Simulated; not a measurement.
System: C3H6, charge 0, singlet. C3H6 (SMILES C1CC1).
B3LYP-D3(BJ)/def2-TZVP minimum from the program:
```
C
H 1 1.0816
H 1 1.0816 2 114.23
C 1 1.5034 2 118.05 3 -145.49
H 4 1.0816 1 118.05 2 0.00
H 4 1.0816 5 114.23 1 -145.49
C 1 1.5034 2 118.05 3 145.49
H 7 1.0816 1 118.05 2 -144.17
H 7 1.0816 8 114.23 1 -145.49
```

Quantity: enthalpy of formation at 298 K (by atomisation, with harmonic B3LYP-D3(BJ) thermal terms and the atoms' measured values of the G2/97 table; no spin-orbit terms), in kcal/mol. Radicals and triplets start from unrestricted determinants; spin-orbit coupling is neglected. CBS(X,Y): correlation extrapolated as X^-3, Hartree-Fock from the larger set. A bracket is a step between two methods taken in the basis named. Functionals run without relativity, which enters their misses. Double hybrids freeze cores in their MP2 part. 'core' is core correlation in cc-pwCVTZ, 'X2C' scalar relativity in cc-pVTZ-DK, both at CCSD(T). For partners of very few electrons the exact lower level stands in for a higher one.

Measured: 12.8 kcal/mol, 53.6 kJ/mol (Active Thermochemical Tables 1.112 (ions: stationary electron), as tabulated in the package chemicals); atomic spin-orbit terms, which the calculations lack, would raise the computed values.

Problem. What does PBE/def2-TZVPD give here, and how do the other levels compare?

Solution. PBE gives -1.0 kcal/mol, 13.8 kcal/mol below it. Errors of the others: r2SCAN/def2-TZVPD -0.4; B3LYP/def2-TZVPD 5.2; B2PLYP/def2-TZVPD 11.0; CCSD(T)/CBS(cc-pVTZ,cc-pVQZ) + core + X2C -0.5; CCSD(T)/CBS(cc-pVTZ,cc-pVQZ) + [CCSDT(Q) - CCSD(T)]/cc-pVDZ + core + X2C -0.8 kcal/mol. Nearer than PBE: r2SCAN/def2-TZVPD, B3LYP/def2-TZVPD, B2PLYP/def2-TZVPD, CCSD(T)/CBS(cc-pVTZ,cc-pVQZ) + core + X2C, CCSD(T)/CBS(cc-pVTZ,cc-pVQZ) + [CCSDT(Q) - CCSD(T)]/cc-pVDZ + core + X2C.
